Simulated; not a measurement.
Geometry (Å), basis aug-cc-pVDZ:
```xyz
8

C     -0.71022     0.07832     0.06152
C      0.71022    -0.07832    -0.06152
H     -1.28076    -0.41848    -0.79118
H     -1.08455     1.05198    -0.39815
H     -1.16860    -0.11790     1.02449
H      1.08455    -1.05198     0.39815
H      1.28076     0.41848     0.79118
H      1.16860     0.11790    -1.02449
```

Output of a run of the program:

```
WARN dft: RAYON_NUM_THREADS=1 ignored (pool sized by the plan → 1); use --threads N
Functional definition: HF
integrals: 0.21 GiB planned
978 factors; integrals over basis functions are off by at most 4.9e-4 eV
mean field: 0.26 GiB planned
mean field evaluation 1: about -2140.7291 eV, gradient 2.9e1 eV
mean field evaluation 2: about -2140.7333 eV, gradient 2.9e1 eV
mean field evaluation 4: about -2144.8386 eV, gradient 1.9e0 eV
mean field evaluation 8: about -2144.8854 eV, gradient 2.1e-1 eV
mean field evaluation 16: about -2144.8335 eV, gradient 1.9e0 eV
mean field evaluation 32: about -2141.8231 eV, gradient 5.2e0 eV
mean field evaluation 64: about -2142.0590 eV, gradient 5.1e-2 eV
mean field -2144.88637146 eV, -78.8231202951 hartree, gradient 2.6e-6 eV, S^2 0.771101; 2 other end points of the search recorded, 0 dependent functions left out
2 core orbitals not correlated
reference -2144.88637146 eV, -78.8231202951 hartree; 7, 6 occupied and 91, 92 virtual orbitals, 978 factors
second order -8.10644951 eV of doubles, -0.00000000 eV of singles
coupled cluster: 0.60 GiB planned
cycle   1  -8.73170153 eV  change   -6.3e-1 eV  update   5.9e-2
cycle   2  -8.98921788 eV  change   -2.6e-1 eV  update   2.0e-2
cycle   3  -9.01479231 eV  change   -2.6e-2 eV  update   5.8e-3
cycle   4  -9.01402459 eV  change    7.7e-4 eV  update   1.8e-3
cycle   5  -9.01383054 eV  change    1.9e-4 eV  update   5.4e-4
cycle   6  -9.01384764 eV  change   -1.7e-5 eV  update   1.6e-4
cycle   7  -9.01386827 eV  change   -2.1e-5 eV  update   3.9e-5
cycle   8  -9.01386914 eV  change   -8.7e-7 eV  update   9.8e-6
perturbative correction -0.29636835 eV, -0.0108913359 hartree
Total energy: -2154.19660895 eV, -79.1652652121 hartree
```

**Question.** Write an input that produces this run.

**Answer.** This is not unique; one that fits is 
Input:
```yaml
crystal:
  periodic: [false, false, false]
  atoms:
    - {symbol: C, position_ang: [-0.71022460, 0.07832482, 0.06152043]}
    - {symbol: C, position_ang: [0.71022460, -0.07832482, -0.06152043]}
    - {symbol: H, position_ang: [-1.28075570, -0.41847643, -0.79118062]}
    - {symbol: H, position_ang: [-1.08454656, 1.05197896, -0.39815009]}
    - {symbol: H, position_ang: [-1.16860170, -0.11789931, 1.02449045]}
    - {symbol: H, position_ang: [1.08454656, -1.05197896, 0.39815009]}
    - {symbol: H, position_ang: [1.28075570, 0.41847643, 0.79118062]}
    - {symbol: H, position_ang: [1.16860170, 0.11789931, -1.02449045]}
basis:
  gaussian:
    orbitals: aug-cc-pVDZ
total_charge: 1
magnetization: {spin_polarized: true, initial_magnetization: 1}
correlation: {method: ccsd_t, electrons: outside_noble_gas}
```
